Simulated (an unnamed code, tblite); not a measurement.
Potential energy curve for FLi, triplet (an excited spin state: the ground state is a singlet).

Computed with: FCI = full CI/cc-pVDZ, frozen core (unnamed code); ROCCSDT = CCSDT on ROHF/cc-pVDZ, frozen core (unnamed code); GFN2-xTB, 300 K electronic temperature (tblite).

Total energies in hartree (comparable only within one method and basis):

```
R / Å         FCI     ROCCSDT  GFN2-xTB
-----  ----------  ----------  --------
1.33   -106.86390  -106.86381  -4.74451
1.44   -106.90658  -106.90650  -4.76908
1.53   -106.92766  -106.92758  -4.78091
1.62   -106.94100  -106.94091  -4.78827
1.68   -106.94700  -106.94690  -4.79155
1.77   -106.95308  -106.95298  -4.79490
1.81   -106.95497  -106.95487  -4.79596
1.86   -106.95682  -106.95671  -4.79701
1.91   -106.95821  -106.95811  -4.79784
2.01   -106.96005  -106.95994  -4.79904
2.10   -106.96098  -106.96087  -4.79978
2.19   -106.96150  -106.96139  -4.80035
2.33   -106.96186  -106.96175  -4.80104
2.49   -106.96194  -106.96183  -4.80157
2.69   -106.96185  -106.96174  -4.80180
2.99   -106.96162  -106.96151  -4.80167
3.26   -106.96139  -106.96128  -4.80137
3.63   -106.96111  -106.96099  -4.80090
4.05            —  -106.96074  -4.80041
4.65            —  -106.96054  -4.79991
5.38            —  -106.96039  -4.79961
6.27            —  -106.96020  -4.79947
```

A dash means that the run gave no value there, or that the column was ended at a point which the program doubted or which failed a test of continuity chosen for this set; such a test can also cut sound points.
